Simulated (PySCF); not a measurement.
# C₃H₂S: excited-state relaxation, vibronic structure

Aim: compute the excited-state relaxation, vibronic structure of C₃H₂S (`C#CC=S`).

Computed with PySCF 2.14.0 and routines of our own; the level stands in each step. Atoms count from 0.

## (1) The system as given

6 atoms, charge 0, multiplicity 1; geometry from: GFN2-xTB.

## (2) Optimising the geometry at PBE/6-31+G*

Job settings and geometry (Å):

```
{"job": {"xc": "PBE", "basis": "6-31+G*", "grid": 1, "kind": "geom"}, "charge": 0, "multiplicity": 1}
C      1.542056    -0.199507    -0.060413
C      0.359889     0.031537    -0.006518
C     -1.016107     0.241430     0.049004
S     -2.110732    -0.956426    -0.088169
H      2.575011    -0.382396    -0.105471
H     -1.346995     1.267351     0.189992
```

On the command line:

```
> OMP_NUM_THREADS=1 python excited_run.py task.json out
```

This one command runs all jobs of the session in turn.

The program printed:

```text
step   0  E = -513.27250851  max force = 0.025063
step   1  E = -513.27499730  max force = 0.004519
step   2  E = -513.27501555  max force = 0.001727
step   3  E = -513.27502828  max force = 0.002441
step   4  E = -513.27503240  max force = 0.000604
step   5  E = -513.27503351  max force = 0.002497
step   6  E = -513.27503823  max force = 0.000463
step   7  E = -513.27503898  max force = 0.000141
optimisation converged
```

Wall time 19 s (1 thread of Arm Neoverse V1, shared host); peak memory 0.39 GiB.

Relaxation path:

| step | energy from step 0 (eV) | largest force component (eV/Å) |
| --- | --- | --- |
| 0 | 0.0000 | 1.2888 |
| 1 | -0.0677 | 0.2324 |
| 2 | -0.0682 | 0.0888 |
| 3 | -0.0686 | 0.1255 |
| 4 | -0.0687 | 0.0311 |
| 5 | -0.0687 | 0.1284 |
| 6 | -0.0688 | 0.0238 |
| 7 | -0.0689 | 0.0073 |

Close pairs (by a distance rule), those that changed most:

| bond | before (Å) | after (Å) | change (Å) |
| --- | --- | --- | --- |
| C0–H4 | 1.050 | 1.076 | +0.026 |
| C0–C1 | 1.206 | 1.228 | +0.022 |
| C2–S3 | 1.628 | 1.650 | +0.022 |
| C1–C2 | 1.393 | 1.412 | +0.019 |
| C2–H5 | 1.087 | 1.104 | +0.017 |

The end geometry stands in the next job.

| at the end point | value |
| --- | --- |
| point group (found at 0.08 Å tolerance) | Cs |
| rotational constants (GHz, main isotopes) | 42.531, 3.039, 2.836 |
| dipole moment (D) | 2.47 |

## (3) Excited-state relaxation: TDA PBE/6-31+G*

Job settings and geometry (Å):

```
{"job": {"kind": "xopt", "state": "S1", "method": "TDA", "freq": true, "xc": "PBE", "basis": "6-31+G*", "grid": 1}, "charge": 0, "multiplicity": 1}
C      1.525134    -0.156693    -0.084231
C      0.310098     0.011922    -0.035743
C     -1.080726     0.248100     0.026464
S     -2.245065    -0.915612    -0.087770
H      2.584813    -0.336681    -0.129962
H     -1.371702     1.303889     0.165832
```

Level: TDA PBE/6-31+G* excited-state geometry optimisation, gas phase.

The program printed:

```text
final grid: 26800 points
cycle   1  E = -513.2443540009  dE =  4.009e-01  |g| = 3.150e-01  |ddm| = 9.048e+00
cycle   2  E = -513.2205794193  dE =  2.377e-02  |g| = 4.226e-01  |ddm| = 4.769e+00
cycle   3  E = -513.2659350361  dE = -4.536e-02  |g| = 1.709e-01  |ddm| = 1.755e+00
cycle   4  E = -513.2734517139  dE = -7.517e-03  |g| = 6.431e-02  |ddm| = 5.260e-01
cycle   5  E = -513.2749187669  dE = -1.467e-03  |g| = 1.764e-02  |ddm| = 5.022e-01
cycle   6  E = -513.2749898919  dE = -7.113e-05  |g| = 1.296e-02  |ddm| = 6.230e-02
cycle   7  E = -513.2750372953  dE = -4.740e-05  |g| = 2.386e-03  |ddm| = 2.556e-02
cycle   8  E = -513.2750389599  dE = -1.665e-06  |g| = 2.581e-04  |ddm| = 2.656e-02
cycle   9  E = -513.2750389814  dE = -2.149e-08  |g| = 3.371e-05  |ddm| = 9.487e-03
cycle  10  E = -513.2750389818  dE = -3.579e-10  |g| = 6.024e-06  |ddm| = 1.358e-03
converged SCF energy = -513.2750389818

vertical S1 at the ground-state geometry: 1.8373 eV
step    E(state)/Eh    max force   excitation/eV  root
  0    -513.20462133   0.073834     1.8998      1
  1    -513.20919214   0.012808     1.5787      1
  2    -513.21129335   0.011259     1.5547      1
  3    -513.21258185   0.004638     1.5508      1
  4    -513.21264109   0.000720     1.5451      1
  5    -513.21264894   0.000686     1.5463      1
  6    -513.21265959   0.000595     1.5477      1
  7    -513.21266720   0.000576     1.5490      1
  8    -513.21267646   0.000545     1.5500      1
  9    -513.21268282   0.000618     1.5502      1
 10    -513.21268617   0.000579     1.5504      1
 11    -513.21269125   0.000484     1.5505      1
 12    -513.21269576   0.000295     1.5507      1
optimisation converged
vertical emission 1.5507 eV, adiabatic 1.6964 eV, Stokes shift 0.2866 eV, reorganisation 0.1409 (excited) and 0.1457 eV (ground)
zero-point change -0.0511 eV, 0-0 energy 1.6454 eV
frequencies of the excited state (cm-1): 161 241 386 467 589 602 743 1112 1275 2038 3075 3413
```

It took 4 min on 1 thread of Arm Neoverse V1, shared host; peak memory 0.43 GiB.

Key values:

| quantity | value |
| --- | --- |
| vertical absorption, S1 | 1.84 eV |
| adiabatic energy, S1 | 1.70 eV |
| vertical emission, S1 | 1.55 eV |
| Stokes shift, S1 | 0.29 eV |
| geometry moved (RMSD), S1 | 0.036 Å |

Bonds of the start that changed most:

| bond | start (Å) | end (Å) |
| --- | --- | --- |
| C2–S3 | 1.650 | 1.736 |
| C1–C2 | 1.412 | 1.372 |
| C0–C1 | 1.228 | 1.241 |
| C2–H5 | 1.104 | 1.100 |
| C0–H4 | 1.076 | 1.075 |

## (4) Excited-state relaxation: UKS PBE/6-31+G*

Job settings and geometry (Å):

```
{"job": {"kind": "xopt", "state": "T1", "method": "UKS", "freq": true, "xc": "PBE", "basis": "6-31+G*", "grid": 1}, "charge": 0, "multiplicity": 1}
C      1.525134    -0.156693    -0.084231
C      0.310098     0.011922    -0.035743
C     -1.080726     0.248100     0.026464
S     -2.245065    -0.915612    -0.087770
H      2.584813    -0.336681    -0.129962
H     -1.371702     1.303889     0.165832
```

Method: UKS PBE/6-31+G* excited-state geometry optimisation, gas phase.

The program printed:

```text
final grid: 26800 points
cycle   1  E = -513.2443540009  dE =  4.009e-01  |g| = 3.150e-01  |ddm| = 9.048e+00
cycle   2  E = -513.2205794193  dE =  2.377e-02  |g| = 4.226e-01  |ddm| = 4.769e+00
cycle   3  E = -513.2659350361  dE = -4.536e-02  |g| = 1.709e-01  |ddm| = 1.755e+00
cycle   4  E = -513.2734517139  dE = -7.517e-03  |g| = 6.431e-02  |ddm| = 5.260e-01
cycle   5  E = -513.2749187669  dE = -1.467e-03  |g| = 1.764e-02  |ddm| = 5.022e-01
cycle   6  E = -513.2749898919  dE = -7.113e-05  |g| = 1.296e-02  |ddm| = 6.230e-02
cycle   7  E = -513.2750372953  dE = -4.740e-05  |g| = 2.386e-03  |ddm| = 2.556e-02
cycle   8  E = -513.2750389599  dE = -1.665e-06  |g| = 2.581e-04  |ddm| = 2.656e-02
cycle   9  E = -513.2750389814  dE = -2.149e-08  |g| = 3.371e-05  |ddm| = 9.487e-03
cycle  10  E = -513.2750389818  dE = -3.579e-10  |g| = 6.024e-06  |ddm| = 1.358e-03
converged SCF energy = -513.2750389818

vertical T1 at the ground-state geometry: 1.6552 eV
step    E(state)/Eh    max force   <S^2>
  0    -513.21169294   0.060703    2.0073
  1    -513.21482731   0.013543    2.0097
  2    -513.21741823   0.010185    2.0096
  3    -513.21866085   0.003611    2.0098
  4    -513.21873020   0.001652    2.0098
  5    -513.21876003   0.001016    2.0098
  6    -513.21878439   0.001070    2.0098
  7    -513.21879291   0.000616    2.0098
  8    -513.21879704   0.000401    2.0098
optimisation converged
vertical emission 1.3691 eV, adiabatic 1.5304 eV, Stokes shift 0.2861 eV, reorganisation 0.1247 (excited) and 0.1613 eV (ground)
zero-point change -0.0639 eV, 0-0 energy 1.4666 eV
frequencies of the excited state (cm-1): 132 230 395 437 489 599 781 1078 1228 1999 3119 3409
```

Run time: 2.2 min. Hardware: 1 thread of Arm Neoverse V1, shared host; peak memory 0.43 GiB.

Key values:

| quantity | value |
| --- | --- |
| vertical gap at the ground-state geometry, T1 | 1.66 eV |
| adiabatic energy, T1 | 1.53 eV |
| vertical gap at the relaxed geometry, T1 | 1.37 eV |
| difference of the two gaps, T1 | 0.29 eV |
| geometry moved (RMSD), T1 | 0.117 Å |

Bonds of the start that changed most:

| bond | start (Å) | end (Å) |
| --- | --- | --- |
| C2–S3 | 1.650 | 1.730 |
| C1–C2 | 1.412 | 1.382 |
| C0–C1 | 1.228 | 1.241 |
| C2–H5 | 1.104 | 1.096 |
| C0–H4 | 1.076 | 1.075 |

## (5) Excited-state relaxation: TDA PBE/6-31+G*

Job settings and geometry (Å):

```
{"job": {"kind": "xopt", "state": "T1", "method": "TDA", "xc": "PBE", "basis": "6-31+G*", "grid": 1}, "charge": 0, "multiplicity": 1}
C      1.525134    -0.156693    -0.084231
C      0.310098     0.011922    -0.035743
C     -1.080726     0.248100     0.026464
S     -2.245065    -0.915612    -0.087770
H      2.584813    -0.336681    -0.129962
H     -1.371702     1.303889     0.165832
```

With the program's defaults for keys left out, this is: TDA PBE/6-31+G* excited-state geometry optimisation, gas phase.

The program printed:

```text
final grid: 26800 points
cycle   1  E = -513.2443540009  dE =  4.009e-01  |g| = 3.150e-01  |ddm| = 9.048e+00
cycle   2  E = -513.2205794193  dE =  2.377e-02  |g| = 4.226e-01  |ddm| = 4.769e+00
cycle   3  E = -513.2659350361  dE = -4.536e-02  |g| = 1.709e-01  |ddm| = 1.755e+00
cycle   4  E = -513.2734517139  dE = -7.517e-03  |g| = 6.431e-02  |ddm| = 5.260e-01
cycle   5  E = -513.2749187669  dE = -1.467e-03  |g| = 1.764e-02  |ddm| = 5.022e-01
cycle   6  E = -513.2749898919  dE = -7.113e-05  |g| = 1.296e-02  |ddm| = 6.230e-02
cycle   7  E = -513.2750372953  dE = -4.740e-05  |g| = 2.386e-03  |ddm| = 2.556e-02
cycle   8  E = -513.2750389599  dE = -1.665e-06  |g| = 2.581e-04  |ddm| = 2.656e-02
cycle   9  E = -513.2750389814  dE = -2.149e-08  |g| = 3.371e-05  |ddm| = 9.487e-03
cycle  10  E = -513.2750389818  dE = -3.579e-10  |g| = 6.024e-06  |ddm| = 1.358e-03
converged SCF energy = -513.2750389818

vertical T1 at the ground-state geometry: 1.3278 eV
step    E(state)/Eh    max force   excitation/eV  root
  0    -513.22344500   0.071464     1.3876      1
  1    -513.22671979   0.014290     1.0797      1
  2    -513.22942784   0.012179     1.0570      1
  3    -513.23082864   0.004830     1.0531      1
  4    -513.23095573   0.001431     1.0451      1
  5    -513.23100476   0.001133     1.0466      1
  6    -513.23102977   0.000867     1.0486      1
  7    -513.23105321   0.000714     1.0498      1
  8    -513.23107141   0.000564     1.0518      1
  9    -513.23108006   0.000729     1.0535      1
 10    -513.23109016   0.000844     1.0559      1
 11    -513.23110241   0.000786     1.0585      1
 12    -513.23111277   0.000572     1.0599      1
 13    -513.23111674   0.000239     1.0596      1
optimisation converged
vertical emission 1.0596 eV, adiabatic 1.1952 eV, Stokes shift 0.2683 eV, reorganisation 0.1327 (excited) and 0.1356 eV (ground)
```

Wall time 53 s (1 thread of Arm Neoverse V1, shared host); peak memory 0.44 GiB.

In short:

| quantity | value |
| --- | --- |
| vertical gap at the ground-state geometry, T1 | 1.33 eV |
| adiabatic energy, T1 | 1.20 eV |
| vertical gap at the relaxed geometry, T1 | 1.06 eV |
| difference of the two gaps, T1 | 0.27 eV |
| geometry moved (RMSD), T1 | 0.036 Å |

Bonds of the start that changed most:

| bond | start (Å) | end (Å) |
| --- | --- | --- |
| C2–S3 | 1.650 | 1.732 |
| C1–C2 | 1.412 | 1.375 |
| C0–C1 | 1.228 | 1.240 |
| C2–H5 | 1.104 | 1.098 |
| C0–H4 | 1.076 | 1.074 |

## (6) Vibronic structure: TDA PBE/6-31+G*

Job settings and geometry (Å):

```
{"job": {"kind": "vib", "tda": true, "freq": true, "xc": "PBE", "basis": "6-31+G*", "grid": 1}, "charge": 0, "multiplicity": 1}
C      1.525134    -0.156693    -0.084231
C      0.310098     0.011922    -0.035743
C     -1.080726     0.248100     0.026464
S     -2.245065    -0.915612    -0.087770
H      2.584813    -0.336681    -0.129962
H     -1.371702     1.303889     0.165832
```

Method: TDA PBE/6-31+G* vertical-gradient vibronic structure (displaced harmonic oscillators, Condon), gas phase.

The program printed:

```text
final grid: 26800 points
cycle   1  E = -513.2443540009  dE =  4.009e-01  |g| = 3.150e-01  |ddm| = 9.048e+00
cycle   2  E = -513.2205794193  dE =  2.377e-02  |g| = 4.226e-01  |ddm| = 4.769e+00
cycle   3  E = -513.2659350361  dE = -4.536e-02  |g| = 1.709e-01  |ddm| = 1.755e+00
cycle   4  E = -513.2734517139  dE = -7.517e-03  |g| = 6.431e-02  |ddm| = 5.260e-01
cycle   5  E = -513.2749187669  dE = -1.467e-03  |g| = 1.764e-02  |ddm| = 5.022e-01
cycle   6  E = -513.2749898919  dE = -7.113e-05  |g| = 1.296e-02  |ddm| = 6.230e-02
cycle   7  E = -513.2750372953  dE = -4.740e-05  |g| = 2.386e-03  |ddm| = 2.556e-02
cycle   8  E = -513.2750389599  dE = -1.665e-06  |g| = 2.581e-04  |ddm| = 2.656e-02
cycle   9  E = -513.2750389814  dE = -2.149e-08  |g| = 3.371e-05  |ddm| = 9.487e-03
cycle  10  E = -513.2750389818  dE = -3.579e-10  |g| = 6.024e-06  |ddm| = 1.358e-03
converged SCF energy = -513.2750389818

Singlet excitations (eV, f): 1.837 (0.0000)  3.453 (0.0003)  4.574 (0.0574)  5.037 (0.3173)  5.425 (0.0079)  5.847 (0.0204)

State S1  1.8373 eV  f = 0.00000  H->L 1.00
  relaxed dipole 0.759 D, largest gradient of the excitation energy 0.0618 Eh/bohr
  mode    cm-1        S   lambda/meV  Raman
    9   1320.9    0.3424      56.1   1.000
    8   1111.2    0.3127      43.1   0.646
   10   2119.8    0.0632      16.6   0.475
    7    898.4    0.0847       9.4   0.114
    3    495.0    0.1407       8.6   0.058
    1    190.0    0.0105       0.2   0.001
  reorganisation energy 0.1349 eV, total S 0.957, 0-0 1.7024 eV
  absorption maximum 1.702 eV, width 0.182 eV

State S3  4.5736 eV  f = 0.05740  H->L+1 0.65, H-1->L 0.30
  relaxed dipole 1.103 D, largest gradient of the excitation energy 0.1153 Eh/bohr
  mode    cm-1        S   lambda/meV  Raman
   10   2119.8    0.5235     137.6   1.000
    9   1320.9    0.3699      60.6   0.274
    7    898.4    0.2872      32.0   0.099
    4    562.5    0.3350      23.4   0.045
    3    495.0    0.2678      16.4   0.028
    1    190.0    0.3106       7.3   0.005
   12   3409.1    0.0137       5.8   0.068
   11   3022.1    0.0132       5.0   0.051
  reorganisation energy 0.2882 eV, total S 2.122, 0-0 4.2854 eV
  absorption maximum 4.289 eV, width 0.456 eV

State S4  5.0367 eV  f = 0.31728  H-1->L 0.42, H->L+1 0.34, H-3->L 0.09
  relaxed dipole 1.470 D, largest gradient of the excitation energy 0.0744 Eh/bohr
  mode    cm-1        S   lambda/meV  Raman
    1    190.0    2.8282      66.6   0.103
   10   2119.8    0.2202      57.9   1.000
    3    495.0    0.8064      49.5   0.200
    9   1320.9    0.1602      26.2   0.283
    7    898.4    0.1033      11.5   0.084
    8   1111.2    0.0216       3.0   0.027
   12   3409.1    0.0064       2.7   0.075
  reorganisation energy 0.2176 eV, total S 4.148, 0-0 4.8191 eV
  absorption maximum 4.933 eV, width 0.298 eV

State T1  1.3278 eV  f = 0.00000  H->L 1.00
  relaxed dipole 0.448 D, largest gradient of the excitation energy 0.0593 Eh/bohr
  mode    cm-1        S   lambda/meV  Raman
    9   1320.9    0.3691      60.4   1.000
    8   1111.2    0.2601      35.8   0.499
   10   2119.8    0.0499      13.1   0.348
    7    898.4    0.0873       9.7   0.109
    3    495.0    0.1150       7.1   0.044
    1    190.0    0.0126       0.3   0.001
  reorganisation energy 0.1276 eV, total S 0.897, 0-0 1.2003 eV
  absorption maximum 1.200 eV, width 0.184 eV
```

Wall time 5.8 s (1 thread of Arm Neoverse V1, shared host); peak memory 0.45 GiB.

## (7) What came out

| quantity | value |
| --- | --- |
| point group | Cs |
| rotational constants (main isotopes) | 42.53, 3.04, 2.84 GHz |
| vertical absorption, S1 (step 3, TDA PBE/6-31+G*) | 1.84 eV |
| adiabatic energy, S1 (step 3, TDA PBE/6-31+G*) | 1.70 eV |
| vertical emission, S1 (step 3, TDA PBE/6-31+G*) | 1.55 eV |
| Stokes shift, S1 (step 3, TDA PBE/6-31+G*) | 0.29 eV |
| vertical gap at the ground-state geometry, T1 (step 4, UKS PBE/6-31+G*) | 1.66 eV |
| adiabatic energy, T1 (step 4, UKS PBE/6-31+G*) | 1.53 eV |
| vertical gap at the relaxed geometry, T1 (step 4, UKS PBE/6-31+G*) | 1.37 eV |
| difference of the two gaps, T1 (step 4, UKS PBE/6-31+G*) | 0.29 eV |
| vertical gap at the ground-state geometry, T1 (step 5, TDA PBE/6-31+G*) | 1.33 eV |
| adiabatic energy, T1 (step 5, TDA PBE/6-31+G*) | 1.20 eV |
| vertical gap at the relaxed geometry, T1 (step 5, TDA PBE/6-31+G*) | 1.06 eV |
| difference of the two gaps, T1 (step 5, TDA PBE/6-31+G*) | 0.27 eV |
| S1: vertical, reorganisation, 0-0, total S (step 6, TDA PBE/6-31+G*, modes from PBE/6-31+G*) | 1.84, 0.13, 1.70 eV; 1.0 |
| S3: vertical, reorganisation, 0-0, total S (step 6, TDA PBE/6-31+G*, modes from PBE/6-31+G*) | 4.57, 0.29, 4.29 eV; 2.1 |
| S4: vertical, reorganisation, 0-0, total S (step 6, TDA PBE/6-31+G*, modes from PBE/6-31+G*) | 5.04, 0.22, 4.82 eV; 4.1 |

**Reading.** Relaxing lowered the energy by 0.069 eV in 7 steps; the close pair that moved most is C0–H4, from 1.050 to 1.076 Å. In step 3 (excited-state relaxation), among the bonds C2–S3 changes most, from 1.650 to 1.736 Å. In step 4 (excited-state relaxation), among the bonds C2–S3 changes most, from 1.650 to 1.730 Å. Where no frequencies were run, the relaxed excited state may be a saddle. In step 5 (excited-state relaxation), among the bonds C2–S3 changes most, from 1.650 to 1.732 Å. The vibronic model keeps the ground-state modes and shifts them along the gradient alone, so it can miss much of the relaxation that a full optimisation finds. ΔSCF (UKS) and response values aren't on one footing and may follow different states, so their differences aren't method errors alone, and singlets and triplets from the two don't rank.
